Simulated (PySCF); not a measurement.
**C3H8S2 (methyl ethyl disulfide) at 6 levels**

Aim: a comparison of 6 runs (HF/3-21G, HF/def2-SVP, B3LYP/6-31G*, PBE0/6-31G*, PBE0/def2-SVP, B2PLYP/def2-TZVP) of C3H8S2 (methyl ethyl disulfide). Input form: a Python script.

The calculation is run with PySCF 2.14.0.

## (1) The system as given

C3H8S2: 13 atoms, total charge 0, spin state singlet. SMILES: `CCSSC`. The shape is that of a PBE0-D4/def2-TZVP optimisation.

Bond lengths: C1–C2 1.512 Å, C2–S3 1.816 Å, S3–S4 2.028 Å, S4–C5 1.805 Å, C1–H6 1.092 Å, C1–H7 1.092 Å, C1–H8 1.094 Å, C2–H9 1.095 Å, C2–H10 1.092 Å, C5–H11 1.093 Å, C5–H12 1.089 Å, C5–H13 1.090 Å. Some angles: C1–C2–S3 114.1°, C2–S3–S4 103.8°, S3–S4–C5 103.2°, C1–C2–H9 111.5°, C1–C2–H10 111.8°, S3–C2–H9 103.3°, S3–C2–H10 108.6°, C2–C1–H6 110.5°, C2–C1–H7 111.0°, C2–C1–H8 110.5°.

## (2) Energy and gradient at HF/3-21G (run 1)

calc.py reads:

```python
# CCSSC
from pyscf import gto, scf

mol = gto.M(
    atom='''
C     -0.754600    -1.111400     1.596000
C      0.476600    -1.029400     0.722400
S      0.129800    -1.112800    -1.058200
S     -0.933400     0.575000    -1.424800
C      0.348000     1.811000    -1.723300
H     -1.434300    -0.285200     1.378000
H     -1.291200    -2.047100     1.428500
H     -0.479000    -1.054000     2.652700
H      1.143700    -1.881700     0.888600
H      1.055200    -0.124700     0.922000
H     -0.173100     2.734700    -1.985900
H      0.986200     1.506900    -2.551900
H      0.946500     1.983900    -0.829200
''',
    verbose=4,
    basis='3-21g',
    max_memory=1860,
)

mf = scf.RHF(mol)
mf.conv_tol = 1e-10
mf.kernel()
if not mf.converged:
    mf = mf.newton().run(mf.mo_coeff, mf.mo_occ)

energy = mf.e_tot
print('E(%s) = %.9f' % ('HF', energy))
grad = mf.nuc_grad_method().kernel()
mf.analyze()
```

Command:

```bash
$ OMP_NUM_THREADS=1 python calc.py
```

The program printed:

```text
PySCF version 2.14.0

[... 85 lines left out ...]
One-electron Energy =                -1848.412149464438926
[... 10 lines left out ...]
MO #6   energy= -8.92852352450005  occ= 2
[... 8 lines left out ...]
MO #15  energy= -1.05508877356193  occ= 2
[... 8 lines left out ...]
MO #24  energy= -0.517961329339053 occ= 2
[... 8 lines left out ...]
MO #33  energy= 0.25985780411823   occ= 0
[... 8 lines left out ...]
MO #42  energy= 0.66678154518896   occ= 0
[... 8 lines left out ...]
MO #51  energy= 0.951336021023208  occ= 0
[... 8 lines left out ...]
MO #60  energy= 1.31914558446048   occ= 0
[... 8 lines left out ...]
MO #69  energy= 2.29490741616684   occ= 0
[... 85 lines left out ...]
Dipole moment(X, Y, Z, Debye):  1.59634,  1.35334,  1.77919
```

It took 6.3 s on 1 thread of Intel Xeon at 2.70GHz, shared host; peak memory 0.14 GiB.

## (3) Energy and forces at HF/def2-SVP (run 2)

input.py reads:

```python
import pyscf.grad
from pyscf import gto, scf

molecule = gto.Mole()
molecule.atom = '''
C       -0.754600      -1.111400       1.596000
C        0.476600      -1.029400       0.722400
S        0.129800      -1.112800      -1.058200
S       -0.933400       0.575000      -1.424800
C        0.348000       1.811000      -1.723300
H       -1.434300      -0.285200       1.378000
H       -1.291200      -2.047100       1.428500
H       -0.479000      -1.054000       2.652700
H        1.143700      -1.881700       0.888600
H        1.055200      -0.124700       0.922000
H       -0.173100       2.734700      -1.985900
H        0.986200       1.506900      -2.551900
H        0.946500       1.983900      -0.829200
'''
molecule.verbose = 4
molecule.charge = 0
molecule.basis = 'def2-svp'
molecule.spin = 0
molecule.max_memory = 1860
molecule.build()

hf = scf.RHF(molecule)
hf.conv_tol = 1e-10
hf.kernel()
if not hf.converged:
    hf = hf.newton().run(hf.mo_coeff, hf.mo_occ)

etot = hf.e_tot
print('E = %.10f Eh' % etot)
grad = hf.Gradients().kernel()
dip = hf.dip_moment()
pop, q = hf.mulliken_pop()
```

Command:

```bash
$ OMP_NUM_THREADS=1 python input.py
```

The program printed:

```text
PySCF version 2.14.0

[... 69 lines left out ...]
converged SCF energy = -912.981478850468
[... 12 lines left out ...]
Dipole moment(X, Y, Z, Debye):  1.34783,  1.16528,  1.36892
[... 132 lines left out ...]
charge of   12H =      0.06556
```

Wall time 17 s (1 thread of Intel Xeon at 2.70GHz, shared host); peak memory 0.3 GiB.

## (4) Energy and forces at B3LYP/6-31G(d) (spherical functions) (run 3)

run.py reads:

```python
# CCSSC
import pyscf.grad
from pyscf import gto, dft

mol = gto.Mole()
mol.atom = [
    ('C', (-0.754600, -1.111400, 1.596000)),
    ('C', (0.476600, -1.029400, 0.722400)),
    ('S', (0.129800, -1.112800, -1.058200)),
    ('S', (-0.933400, 0.575000, -1.424800)),
    ('C', (0.348000, 1.811000, -1.723300)),
    ('H', (-1.434300, -0.285200, 1.378000)),
    ('H', (-1.291200, -2.047100, 1.428500)),
    ('H', (-0.479000, -1.054000, 2.652700)),
    ('H', (1.143700, -1.881700, 0.888600)),
    ('H', (1.055200, -0.124700, 0.922000)),
    ('H', (-0.173100, 2.734700, -1.985900)),
    ('H', (0.986200, 1.506900, -2.551900)),
    ('H', (0.946500, 1.983900, -0.829200)),
]
mol.max_memory = 1860
mol.charge = 0
mol.verbose = 4
mol.basis = '6-31g*'
mol.build()

ks = dft.RKS(mol)
ks.xc = 'b3lyp'
ks.grids.level = 5
ks.conv_tol = 1e-10
ks.kernel()
if not ks.converged:
    ks = ks.newton().run(ks.mo_coeff, ks.mo_occ)

etot = ks.e_tot
print(f'total energy: {etot:.8f} hartree')
grad = ks.Gradients().kernel()
dip = ks.dip_moment()
pop, q = ks.mulliken_pop()
```

Command:

```bash
$ OMP_NUM_THREADS=1 python run.py
```

The program printed:

```text
PySCF version 2.14.0

[... 81 lines left out ...]
converged SCF energy = -915.513104385916
total energy: -915.51310439 hartree
[... 12 lines left out ...]
Dipole moment(X, Y, Z, Debye):  1.33793,  1.14633,  1.39377
[... 108 lines left out ...]
charge of   12H =      0.18201
```

Wall time 58 s (1 thread of Intel Xeon at 2.70GHz, shared host); peak memory 0.93 GiB.

Runs 4 to 5 aren't shown in full; the table further down has their settings and results.

## (5) The energy at B2PLYP/def2-TZVP (run 6)

job.py reads:

```python
from pyscf import gto, dft, mp

system = gto.M(
    atom='''
C   -0.754600  -1.111400   1.596000
C    0.476600  -1.029400   0.722400
S    0.129800  -1.112800  -1.058200
S   -0.933400   0.575000  -1.424800
C    0.348000   1.811000  -1.723300
H   -1.434300  -0.285200   1.378000
H   -1.291200  -2.047100   1.428500
H   -0.479000  -1.054000   2.652700
H    1.143700  -1.881700   0.888600
H    1.055200  -0.124700   0.922000
H   -0.173100   2.734700  -1.985900
H    0.986200   1.506900  -2.551900
H    0.946500   1.983900  -0.829200
''',
    verbose=3,
    basis='def2-tzvp',
    max_memory=1860,
    charge=0,
    spin=0,
)

calc0 = dft.RKS(system, xc='0.53*HF + 0.47*B88, 0.73*LYP')
calc0.conv_tol = 1e-10
calc0.grids.level = 5
calc0.kernel()
if not calc0.converged:
    calc0 = calc0.newton().run(calc0.mo_coeff, calc0.mo_occ)

pt = mp.MP2(calc0, frozen=13).run()
e_tot = calc0.e_tot + 0.27 * pt.e_corr
print('PT2 part  %.8f' % (0.27 * pt.e_corr))
print('Final energy', e_tot)
calc0.analyze()
```

Command:

```bash
$ OMP_NUM_THREADS=1 python job.py
```

The program printed:

```text
converged SCF energy = -914.93118057222
[... 19 lines left out ...]
MO #15  energy= -0.885438466541366 occ= 2
[... 24 lines left out ...]
MO #40  energy= 0.187379418780939  occ= 0
[... 24 lines left out ...]
MO #65  energy= 0.541255457491653  occ= 0
[... 24 lines left out ...]
MO #90  energy= 1.12624799034765   occ= 0
[... 24 lines left out ...]
MO #115 energy= 1.75579288583067   occ= 0
[... 24 lines left out ...]
MO #140 energy= 2.31990320152085   occ= 0
[... 24 lines left out ...]
MO #165 energy= 2.94118455150309   occ= 0
[... 24 lines left out ...]
MO #190 energy= 3.82765819930814   occ= 0
[... 24 lines left out ...]
MO #215 energy= 22.777230613515    occ= 0
[... 14 lines left out ...]
Dipole moment(X, Y, Z, Debye):  1.24312,  1.06743,  1.30869
```

Wall time 4.3 min (1 thread of Intel Xeon at 2.70GHz, shared host); peak memory 1.8 GiB.

## (6) The series

```
run                               level  integration grid      task  frozen core orbitals  energy (Eh)  dipole moment (D)  HOMO energy (eV)  LUMO energy (eV)  wall time
  1                            HF/3-21G                 –  gradient                     –  -908.710107               2.75             -9.65              3.67      6.3 s
  2                         HF/def2-SVP                 –  gradient                     –  -912.981479               2.25             -9.41              4.39       17 s
  3  B3LYP/6-31G* (spherical functions)                 5  gradient                     –  -915.513104               2.25             -6.36             -0.16       58 s
  4   PBE0/6-31G* (spherical functions)                 5  gradient                     –  -915.054117               2.33             -6.64              0.01       58 s
  5                       PBE0/def2-SVP                 5  gradient                     –  -914.760106               2.10             -6.62              0.25       70 s
  6                    B2PLYP/def2-TZVP                 5    energy                    13  -915.214959               2.10             -7.66              1.39    4.3 min
```

## (7) Results

| quantity | value |
| --- | --- |
| run 6: total energy | -915.21496 Eh |
| run 6: dipole moment | 2.10 D |
| run 6: HOMO energy (SCF part's orbitals) | -7.66 eV |
| run 6: LUMO energy (SCF part's orbitals) | 1.39 eV |
| run 6: HOMO–LUMO gap (SCF part's orbitals) | 9.05 eV |

The dipole moment runs from 2.10 D (B2PLYP/def2-TZVP) to 2.75 D (HF/3-21G). Basis or surroundings differ between these two runs. A double hybrid's value is that of its SCF part. The HOMO–LUMO gap runs from 6.20 eV (B3LYP/6-31G*) to 13.80 eV (HF/def2-SVP). Totals of different functionals can't be ranked against each other. All runs together took 7.8 min, the longest 4.3 min.
